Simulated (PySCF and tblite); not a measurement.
Results of a calculation; reference values are marked as such.
C4H8, numbered as in [CH2:1]=[CH:2][CH2:3][CH3:4].

Level: TPSS-D3(BJ)/def2-TZVP (IEF-PCM, chloroform)//PBE0-D3(BJ)/def2-SVP, thermal terms from GFN2-xTB, symmetry numbers and mirror pairs counted. Conformers within 3 kcal/mol (GFN2-xTB free energy) were kept, 3 at most. Couplings: B3LYP/pcJ-1 (gas phase; spin-dipole term only for pairs with B, N, F, Si or P). Couplings are for ¹³C, ¹H. Of two unlike H on one atom, a is the less shielded (wB97X-D/pcSseg-1 (IEF-PCM, chloroform)). Codes: tblite and PySCF.

Torsions listed: C1–C2–C3–C4. Of a mirror pair one member is shown.

```tsv
conformer	shape	weight %
1	-120°	75.7
2	0°	24.3
```

Q: Give the couplings in each conformer and the averages at 298.15 K (pairs that fast motion interchanges averaged).

A: 
```tsv
coupling	pairs	1	2	average (Hz)
¹J(C1,C2)	1	76.8	77.4	76.9
¹J(C1,H1b)	1	168.2	168.6	168.3
¹J(C1,H1a)	1	163.6	163.9	163.7
²J(C1,H2)	1	1.1	0.1	0.9
³J(C1,H3)	2	7.2	6.5	7.0
¹J(C2,C3)	1	45.0	44.7	44.9
²J(H1b,C2)	1	-0.8	-0.4	-0.7
²J(H1a,C2)	1	-1.4	-1.6	-1.4
¹J(C2,H2)	1	157.2	158.3	157.4
²J(C2,H3)	2	-5.9	-7.9	-6.3
³J(C2,H4)	3	5.8	5.5	5.8
¹J(C3,C4)	1	36.4	38.1	36.9
³J(H1b,C3)	1	12.4	11.3	12.2
³J(H1a,C3)	1	7.8	6.4	7.5
²J(H2,C3)	1	5.6	5.5	5.6
¹J(C3,H3)	2	131.4	129.8	131.0
²J(C3,H4)	3	-3.4	-3.6	-3.5
⁴J(H1b,C4)	1	-1.7	0.5	-1.1
⁴J(H1a,C4)	1	-1.8	0.2	-1.3
³J(H2,C4)	1	3.0	7.2	4.0
²J(H3,C4)	2	-4.6	-3.5	-4.3
¹J(C4,H4)	3	133.1	132.4	132.9
²J(H1b,H1a)	1	2.4	1.8	2.2
³J(H1b,H2)	1	11.1	12.0	11.3
⁴J(H1b,H3)	2	-1.5	-3.2	-1.9
³J(H1a,H2)	1	17.8	18.7	18.1
⁴J(H1a,H3)	2	-1.8	-3.3	-2.2
³J(H2,H3)	2	8.4	4.5	7.4
²J(H3,H3)	1	-14.9	-22.5	-16.8
³J(H3,H4)	6	8.4	8.1	8.3
²J(H4,H4)	3	-13.9	-14.1	-13.9
```

Run time: the run behind this (12 atoms in its input) needed 1.8 min on one thread of Intel Xeon Platinum 8375C. The host was shared, so the time is rough.
